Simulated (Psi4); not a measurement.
# CAM-B3LYP/cc-pVQZ (density fitting, sweep point 6) run of S2F2 (Thio-thionyl fluoride)

Aim: the vertical electron affinity of S2F2 (Thio-thionyl fluoride) at CAM-B3LYP/cc-pVQZ (density fitting, sweep point 6), from 2 runs. 

Program for the calculation: Psi4 1.11.

## (1) The system as given

S2F2 has 4 atoms, charge 0, and is taken as a singlet. SMILES: `FS(F)=S`. Geometry: relaxed at GFN2-xTB.

Bond lengths: F1–S2 1.681 Å, S2–F3 1.682 Å, S2–S4 1.873 Å. Angles: F1–S2–F3 90.0°, F1–S2–S4 108.4°, F3–S2–S4 108.4°.

## (2) The energy at CAM-B3LYP/cc-pVQZ (density fitting, sweep point 6)

Input file calc.dat:

```
memory 1600 MB

molecule {
  0 1
  F      1.44868294     0.64560603     2.33776129
  S     -0.97266093    -0.13836575     0.43658343
  F      0.62933549    -2.69951156    -0.55098745
  S     -1.10537640     2.19225238    -2.22335727
  units bohr
  symmetry c1
}

set {
  basis cc-pVQZ
  reference rks
  puream true
  scf_type df
  dft_radial_points 99
  dft_spherical_points 590
}

e, wfn = energy("cam-b3lyp", return_wfn=True)
print_variables()
```

On the command line:

```sh
$ psi4 calc.dat calc.out -n 1
```

calc.out:

```text
[...]
  Running in c1 symmetry.
[...]
  Nuclear repulsion =  233.814951940425146
[...]
  Multiplicity = 1
[...]
  Nalpha       = 25
  Nbeta        = 25
[...]
    Number of basis functions: 228
[...]
   @DF-RKS iter   1:  -996.03165534179607   -1.41880e-01   2.67798e-03 DIIS/ADIIS
[...]
   @DF-RKS iter   8:  -996.15464038610116   -4.67772e-07   6.05768e-07 DIIS
[...]
    Orbital Energies [Eh]
    ---------------------
    Doubly Occupied:
       1A    -89.198871     2A    -89.008345     3A    -24.785410
       4A    -24.785178     5A     -8.222811     6A     -8.057535
       7A     -6.189609     8A     -6.188468     9A     -6.180235
      10A     -6.023501    11A     -6.018425    12A     -6.015775
      13A     -1.327812    14A     -1.284180    15A     -0.957347
      16A     -0.756671    17A     -0.631523    18A     -0.601037
      19A     -0.576928    20A     -0.531769    21A     -0.525610
      22A     -0.503149    23A     -0.439474    24A     -0.381464
      25A     -0.357434
[...]
  @DF-RKS Final Energy:  -996.15464038610116
   => Energetics <=
    Nuclear Repulsion Energy =            233.8149519404251464
    One-Electron Energy =               -1842.9076947516798555
    Two-Electron Energy =                 667.8161594741582121
    DFT Exchange-Correlation Energy =     -54.8780570490046529
    Empirical Dispersion Energy =           0.0000000000000000
    VV10 Nonlocal Energy =                  0.0000000000000000
    Total Energy =                       -996.1546403861011640
[...]
 Multipole Moments:
 ------------------------------------------------------------------------------------
     Multipole            Electronic (a.u.)      Nuclear  (a.u.)        Total (a.u.)
 ------------------------------------------------------------------------------------
 L = 1.  Multiply by 2.5417464519 to convert [e a0] to [Debye]
 Dipole X            :          0.7284375           -1.3230281           -0.5945907
 Dipole Y            :         -1.1349222            1.3076640            0.1727418
 Dipole Z            :          1.1084129           -1.1375940           -0.0291811
 Magnitude           :                                                    0.6198623
[...]
```

Wall time 26 s (1 thread of Intel Xeon Platinum 8488C (Sapphire Rapids), shared host); peak memory 1.4 GiB.

## (3) The doublet anion

Input file f2s2.inp:

```
memory 1.6 GB

molecule {
  -1 2
  F      1.44868294     0.64560603     2.33776129
  S     -0.97266093    -0.13836575     0.43658343
  F      0.62933549    -2.69951156    -0.55098745
  S     -1.10537640     2.19225238    -2.22335727
  units bohr
  symmetry c1
}

set reference uks
set puream true
set scf_type df
set dft_radial_points 99
set dft_spherical_points 590
set maxiter 150

E = energy('cam-b3lyp/cc-pVQZ')
```

On the command line:

```sh
$ psi4 f2s2.inp f2s2.out -n 1
```

f2s2.out:

```text
[...]
  Running in c1 symmetry.
[...]
  Nuclear repulsion =  233.814951940425146
[...]
  Multiplicity = 2
[...]
  Nalpha       = 26
  Nbeta        = 25
[...]
    Number of basis functions: 228
[...]
   @DF-UKS iter   1:  -996.03907633048925   -1.49301e-01   2.85254e-03 DIIS/ADIIS
[...]
   @DF-UKS iter   9:  -996.18040219027489   -2.12100e-07   6.68850e-07 DIIS
[...]
   @S^2 Observed:                7.560125930E-01
[...]
    Orbital Energies [Eh]
    ---------------------
    Alpha Occupied:
       1A    -88.890620     2A    -88.744321     3A    -24.534143
       4A    -24.533667     5A     -7.922166     6A     -7.795113
       7A     -5.888803     8A     -5.887602     9A     -5.880659
      10A     -5.761283    11A     -5.755001    12A     -5.754691
      13A     -1.086641    14A     -1.045724    15A     -0.702288
      16A     -0.510834    17A     -0.399893    18A     -0.359557
      19A     -0.337361    20A     -0.298680    21A     -0.290370
      22A     -0.267885    23A     -0.192240    24A     -0.153932
      25A     -0.117457    26A      0.011526
    Alpha Virtual:
[...]
  @DF-UKS Final Energy:  -996.18040219027489
   => Energetics <=
    Nuclear Repulsion Energy =            233.8149519404251464
    One-Electron Energy =               -1855.8928241582141254
    Two-Electron Energy =                 681.0053727203235212
    DFT Exchange-Correlation Energy =     -55.1079026928094251
    Empirical Dispersion Energy =           0.0000000000000000
    VV10 Nonlocal Energy =                  0.0000000000000000
    Total Energy =                       -996.1804021902748900
[...]
 Multipole Moments:
 ------------------------------------------------------------------------------------
     Multipole            Electronic (a.u.)      Nuclear  (a.u.)        Total (a.u.)
 ------------------------------------------------------------------------------------
 L = 1.  Multiply by 2.5417464519 to convert [e a0] to [Debye]
 Dipole X            :          1.2400456           -1.3230281           -0.0829825
 Dipole Y            :         -1.5916207            1.3076640           -0.2839567
 Dipole Z            :          1.4922240           -1.1375940            0.3546300
 Magnitude           :                                                    0.4618224
[...]
```

Run time: 41 s. Hardware: 1 thread of Intel Xeon Platinum 8488C (Sapphire Rapids), shared host; peak memory 1.4 GiB.

## (4) What came out

Level: CAM-B3LYP/cc-pVQZ (density fitting, sweep point 6).

| quantity | value |
| --- | --- |
| singlet S2F2: total energy | -996.15464 Eh |
| singlet S2F2: dipole moment | 1.58 D |
| singlet S2F2: HOMO energy | -9.73 eV |
| singlet S2F2: LUMO energy | -1.70 eV |
| singlet S2F2: HOMO–LUMO gap | 8.02 eV |
| doublet anion: total energy | -996.18040 Eh |
| doublet anion: HOMO energy (highest over α and β) | 0.31 eV |
| doublet anion: LUMO energy (lowest over α and β) | 5.88 eV |
| doublet anion: ⟨S²⟩ | 0.756 |
| vertical electron affinity (to the doublet anion) | 0.701 eV |

In words: At fixed nuclei the extra electron is bound by 0.70 eV (67.6 kJ/mol). The basis has no diffuse functions, so the error can be as large as this value. The HOMO (doublet anion) lies at positive energy, 0.31 eV; only total energies tell whether the electron is bound.
